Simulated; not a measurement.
# Hg: a sweep of the sphere radii

Aim: hold Hg and all else fixed and vary the sphere radii, to see how far energy and properties move.

Computed with an electronic-structure code (DFT, PBE, all-electron LAPW, scalar-relativistic, unless a step's input says otherwise).

2 further runs of the same task are left out: 1 that didn't finish, 1 set aside as unsound or not needed.

### Step 1. Starting point

The structure is cubic, space group Pm-3m (No. 221). The conventional cell has a = 3.094 Å, b = 3.094 Å, c = 3.094 Å, α = 90.00°, β = 90.00°, γ = 90.00°. Hg (site symmetry m-3m) is surrounded by 6 Hg at 3.09 Å.

Coordinates:

```cif
data_structure
_symmetry_space_group_name_H-M 'P 1'
_symmetry_Int_Tables_number 1
_cell_length_a 3.0936
_cell_length_b 3.0936
_cell_length_c 3.0936
_cell_angle_alpha 90.000
_cell_angle_beta 90.000
_cell_angle_gamma 90.000
_cell_volume 29.61
loop_
_atom_site_label
_atom_site_type_symbol
_atom_site_fract_x
_atom_site_fract_y
_atom_site_fract_z
_atom_site_occupancy
Hg1 Hg 0.00000 0.00000 0.00000 1
```

The structure (sc type) was typed from a prototype and relaxed by PAW; whether it is the ground state wasn't tested.

### Step 2. With all sphere radii typed as 0.937 Å

input.yaml

```yaml
crystal:
  lattice:
    - [3.0936052857, 0.0, 0.0]
    - [0.0, 3.0936052857, 0.0]
    - [0.0, 0.0, 3.0936052857]
  atoms:
    - { symbol: Hg, position: [0.0, 0.0, 0.0] }
kpoints:
  mp_grid: { grid: [12, 12, 12] }
scf:
  occupations: { method: fermi_dirac, width: 0.05 }
hamiltonian:
  xc: pbe
  pseudopotentials:
    kind: all_electron
    lapw: { basis_error: 0.00025, muffin_tin_radii: { Hg: 0.937 } }
output:
  forces: true
  stress: true
  eigenvalues: true
```

Log (excerpt; [...] marks lines left out):

```text
LAPW: plane waves up to 14.546 Å⁻¹, error target 2.5e-4 eV per atom; small_component_spin mean_spin; Hg in spheres of 0.937 Å, 52 of its electrons in bands, Dirac shells []
[...]
Pseudopotentials: kind: all_electron
Pseudopotential: Hg, LAPW, valence charge 52, Koelling and Harmon's equation, gaussian nucleus
Functional definition: PBE
[...]
Crystal: 1 atoms, lattice volume = 29.607 Å³
Basis set: ecut = 806.1451017695949 eV, 1551 PW (Γ), exchange–correlation at level 2
Bands: 32, of which v1, the nominal top of the filled ones, is band 26 counted from 1 (25 counted from 0)
Symmetry: 48 space group operations
Space group: Pm-3m (ITA 221), of the structure as read, at distance tolerance 3.1e-5 Å
k-points: 84 of 1728
[...]
SCF iter   1: F=—  HF=-533829.868184 eV  |F-HF|=—  |Δ(HF+E_count)|=         —  Δρ=1.49e-2  dr2=9.53e-2  ethr=1.83e-4  ⟨swp⟩=2.1  Hψ=16576  notcnv=0
[...]
SCF iter   6: F=-533829.840415 eV  HF=-533829.840415 eV  |F-HF|=1.14e-8  |Δ(HF+E_count)|=   3.93e-6  Δρ=1.42e-5  dr2=2.34e-8  ethr=6.78e-9  ⟨swp⟩=3.0  Hψ=8055  notcnv=0
[...]
the search or the solves at the SCF's close seem to have found levels that the self-consistency loop had missed (the run counts 1). By its estimate they hold under 1e-12 electrons; where the run keeps them, the occupations were computed again with them
SCF converged after 6 iterations
Free energy (F): -533829.840415 eV
[...]
E sigma→0 (E₀):  -533829.838472 eV
Entropy (-TS):   -0.003887 eV (-3.887 meV/atom)
Fermi energy:    13.514344 eV
[...]
--- Forces (eV/Å), atoms counted from 1 ---
  atom   1  Hg     0.00000000    -0.00000000     0.00000000
[...]
--- Stress (GPa, compression-positive) ---
       -0.045522       0.000000       0.000000
        0.000000      -0.045522       0.000000
        0.000000       0.000000      -0.045522
  P = ⅓ Tr σ = -0.0455 GPa (-0.455 kbar)
--- Band table (eV; the first three rows and the last of 84) ---
[...]
```

It took 49 s on 1 thread, shared host.

In short: pressure -0.05 GPa; no gap.

### Step 3. With all sphere radii typed as 1.125 Å

input.yaml, as its differences from that of step 2:

```diff
@@ -15,3 +15,3 @@
     kind: all_electron
-    lapw: { basis_error: 0.00025, muffin_tin_radii: { Hg: 0.937 } }
+    lapw: { basis_error: 0.00025, muffin_tin_radii: { Hg: 1.125 } }
 output:
```

Log (excerpt; [...] marks lines left out):

```text
LAPW: plane waves up to 11.562 Å⁻¹, error target 2.5e-4 eV per atom; small_component_spin mean_spin; Hg in spheres of 1.125 Å, 50 of its electrons in bands, Dirac shells []
[...]
Pseudopotentials: kind: all_electron
Pseudopotential: Hg, LAPW, valence charge 50, Koelling and Harmon's equation, gaussian nucleus
Functional definition: PBE
[...]
Crystal: 1 atoms, lattice volume = 29.607 Å³
Basis set: ecut = 509.31643857189516 eV, 751 PW (Γ), exchange–correlation at level 2
Bands: 30, of which v1, the nominal top of the filled ones, is band 25 counted from 1 (24 counted from 0)
Symmetry: 48 space group operations
Space group: Pm-3m (ITA 221), of the structure as read, at distance tolerance 3.1e-5 Å
k-points: 84 of 1728
[...]
SCF iter   1: F=—  HF=-533829.868182 eV  |F-HF|=—  |Δ(HF+E_count)|=         —  Δρ=1.37e-2  dr2=7.55e-2  ethr=1.50e-4  ⟨swp⟩=3.0  Hψ=15076  notcnv=0
[...]
the basis was enlarged: its passes take 1.6 MiB over the memory plan, 1 of 1 planned eigensolver slots
[...]
SCF iter   6: F=-533829.840418 eV  HF=-533829.840418 eV  |F-HF|=1.57e-8  |Δ(HF+E_count)|=   2.86e-6  Δρ=8.38e-6  dr2=2.41e-8  ethr=2.91e-9  ⟨swp⟩=3.0  Hψ=7589  notcnv=0
[...]
SCF converged after 6 iterations
Free energy (F): -533829.840418 eV
[...]
E sigma→0 (E₀):  -533829.838475 eV
Entropy (-TS):   -0.003887 eV (-3.887 meV/atom)
Fermi energy:    13.514381 eV
[...]
--- Forces (eV/Å), atoms counted from 1 ---
  atom   1  Hg     0.00000000    -0.00000000     0.00000000
[...]
--- Stress (GPa, compression-positive) ---
       -0.046861      -0.000000       0.000000
       -0.000000      -0.046861       0.000000
        0.000000       0.000000      -0.046861
  P = ⅓ Tr σ = -0.0469 GPa (-0.469 kbar)
--- Band table (eV; the first three rows and the last of 84) ---
[...]
```

It took 24 s on 1 thread, shared host.

This run gives: pressure -0.05 GPa; no gap.

### Step 4. With all sphere radii typed as 1.312 Å

input.yaml, as its differences from that of step 3:

```diff
@@ -15,3 +15,3 @@
     kind: all_electron
-    lapw: { basis_error: 0.00025, muffin_tin_radii: { Hg: 1.125 } }
+    lapw: { basis_error: 0.00025, muffin_tin_radii: { Hg: 1.312 } }
 output:
```

Log (excerpt; [...] marks lines left out):

```text
LAPW: plane waves up to 9.657 Å⁻¹, error target 2.5e-4 eV per atom; small_component_spin mean_spin; Hg in spheres of 1.312 Å, 44 of its electrons in bands, Dirac shells []
[...]
Pseudopotentials: kind: all_electron
Pseudopotential: Hg, LAPW, valence charge 44, Koelling and Harmon's equation, gaussian nucleus
Functional definition: PBE
[...]
Crystal: 1 atoms, lattice volume = 29.607 Å³
Basis set: ecut = 355.28396955395556 eV, 461 PW (Γ), exchange–correlation at level 2
Bands: 27, of which v1, the nominal top of the filled ones, is band 22 counted from 1 (21 counted from 0)
Symmetry: 48 space group operations
Space group: Pm-3m (ITA 221), of the structure as read, at distance tolerance 3.1e-5 Å
k-points: 84 of 1728
[...]
SCF iter   1: F=—  HF=-533829.868225 eV  |F-HF|=—  |Δ(HF+E_count)|=         —  Δρ=1.14e-2  dr2=4.70e-2  ethr=1.06e-4  ⟨swp⟩=3.0  Hψ=14343  notcnv=0
[...]
SCF iter   7: F=-533829.840434 eV  HF=-533829.840434 eV  |F-HF|=1.16e-10  |Δ(HF+E_count)|=   1.43e-8  Δρ=1.06e-6  dr2=4.65e-10  ethr=8.17e-11  ⟨swp⟩=2.9  Hψ=6601  notcnv=0
[...]
SCF converged after 7 iterations
Free energy (F): -533829.840434 eV
[...]
E sigma→0 (E₀):  -533829.838491 eV
Entropy (-TS):   -0.003887 eV (-3.887 meV/atom)
Fermi energy:    13.514293 eV
[...]
--- Forces (eV/Å), atoms counted from 1 ---
  atom   1  Hg     0.00000000     0.00000000     0.00000000
[...]
--- Stress (GPa, compression-positive) ---
       -0.046843      -0.000000       0.000000
       -0.000000      -0.046843       0.000000
        0.000000       0.000000      -0.046843
  P = ⅓ Tr σ = -0.0468 GPa (-0.468 kbar)
--- Band table (eV; the first three rows and the last of 84) ---
[...]
```

It took 16 s on 1 thread, shared host.

Read from it: pressure -0.05 GPa; no gap.

### Step 5. The sweep in one table

| sphere radius (Å) | energy from the first row (meV/atom) | pressure (GPa) | SCF cycles, all passes | time |
| --- | --- | --- | --- | --- |
| all sphere radii typed as 0.937 Å | 0.00 | -0.05 | 6 | 49 s |
| all sphere radii typed as 1.125 Å | 0.00 | -0.05 | 6 | 24 s |
| all sphere radii typed as 1.312 Å | -0.02 | -0.05 | 7 | 16 s |

Energies are those extrapolated to zero smearing.

### Step 6. Results

| quantity | value |
| --- | --- |
| largest change of energy from «all sphere radii typed as 0.937 Å» (zero smearing) | 0.0 meV/atom (all sphere radii typed as 1.312 Å) |
| pressure, in all runs (LAPW) | -0.05 GPa |

In words: Across the runs the energy spans 0.0 meV/atom. A complete basis would give the same answer for any radius, so the spread shows part of the basis error. The pressure spans under 0.01 GPa (LAPW). Spin-orbit coupling is left out, though the cell holds Hg; in elements this heavy it can shift bands and gaps by tenths of an eV.
